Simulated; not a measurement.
Diamond, treated with r²SCAN (plane waves, PAW).

The (111) face is cut here so that each outermost atom keeps one bond and has three dangling ones, not at the usual, lower-energy cut that leaves one dangling bond per surface atom. A relaxed, unreconstructed slab with this termination, run without spin polarisation, has 12 atoms, two equal faces of 5.489 Å² each and an energy of -3009.7919 eV. A bulk cell of 6 atoms with the same orientation and in-plane k mesh has -1509.3346 eV. Energies are extrapolated to zero smearing.

Run with plane-wave cutoff 500 eV, 12×12×1 k mesh (along the axes of the cell as run), gaussian smearing 0.02 eV, scalar-relativistic PAW data made under PBE.

Worked out: γ = (E_slab − N E_bulk per atom)/2A = [-3009.7919 − 12 × (-1509.3346/6)]/(2 × 5.489) = 0.8086 eV/Å². With 16.022 J/m² per eV/Å² this is 12.96 J/m², or 4.44 eV per surface cell and face.
